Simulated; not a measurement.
The volume per atom in a series of structures.

Cell A: ReWB4 (P-6m2), 6 atoms in the cell; this is a cell whose start was taken from, or built on, an entry of a structure database, and that this text hasn't matched to a measured one; spin state with PBE: run without spin, k-point mesh 18×18×6 on the run's own vectors.
```
ReWB4
1.0
    2.91639     0.00000     0.00000
   -1.45820     2.52567     0.00000
    0.00000     0.00000     7.63809
W Re B
1 1 4
Cartesian
  1.45820   0.84189   3.81905
  0.00000   1.68378   0.00000
  1.45820   0.84189   1.54837
  0.00000   1.68378   2.21534
  0.00000   1.68378   5.42275
  1.45820   0.84189   6.08972
```

Cell B: ReWB4 (Pmmn), 12 atoms in the cell; this is a cell whose start was taken from, or built on, an entry of a structure database, and that this text hasn't matched to a measured one; spin state with PBE: run without spin, k-point mesh 12×8×6 on the run's own vectors.
```yaml
crystal:
  lattice:
    - [-2.92419, 0.00000, 0.00000]
    - [0.00000, 0.00000, -5.04324]
    - [0.00000, -7.62848, 0.00000]
  atoms:
    - { symbol: W, position: [0.00000, 0.91465, 0.00000] }
    - { symbol: W, position: [0.50000, 0.08535, 0.50000] }
    - { symbol: B, position: [0.00000, 0.91664, 0.70775] }
    - { symbol: B, position: [0.50000, 0.08336, 0.79225] }
    - { symbol: B, position: [0.50000, 0.08336, 0.20775] }
    - { symbol: B, position: [0.00000, 0.91664, 0.29225] }
    - { symbol: Re, position: [0.50000, 0.42000, 0.00000] }
    - { symbol: Re, position: [0.00000, 0.58000, 0.50000] }
    - { symbol: B, position: [0.50000, 0.41727, 0.70469] }
    - { symbol: B, position: [0.00000, 0.58273, 0.79531] }
    - { symbol: B, position: [0.00000, 0.58273, 0.20469] }
    - { symbol: B, position: [0.50000, 0.41727, 0.29531] }
```

Plane-wave PAW calculations with the program, its default PAW set. Each column's cells are at rest at that level. The structures are the rest points that the relaxations reached, not proven lowest. The meshes named are those of the closing points.

Values (Å³):

| cell | PBE |
|---|---|
| A | 9.38 |
| B | 9.38 |

With PBE the two cells have the same volume per atom to the two decimals shown.
